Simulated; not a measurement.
A calculation on antifluorite Na2Se returned lattice constant a 6.801 Å, bulk modulus 25.5 GPa, cohesive energy 2.68 eV/atom, formation enthalpy -1.184 eV/atom.

Problem. Which level of theory produced these numbers?
A. LDA
B. HSE06
C. PBEsol
D. PBE

Solution. B, HSE06

The others give: PBEsol 6.772 Å, 25.2 GPa, 2.82 eV/atom, -1.044 eV/atom; PBE 6.849 Å, 23.9 GPa, 2.67 eV/atom, -1.073 eV/atom; LDA 6.644 Å, 28.7 GPa, 3.08 eV/atom, -1.076 eV/atom.

Unless a cell is named, each level is at its own relaxed cell (HSE06 26.21, LDA 24.44, PBE 26.77, PBEsol 25.88 Å³/atom).

Caveats: an element that serves as reference relaxed to a cell well above its measured volume (PBE). The program's density-functional and Hartree–Fock values are scalar-relativistic unless marked +SOC, with PAW data made under PBE.
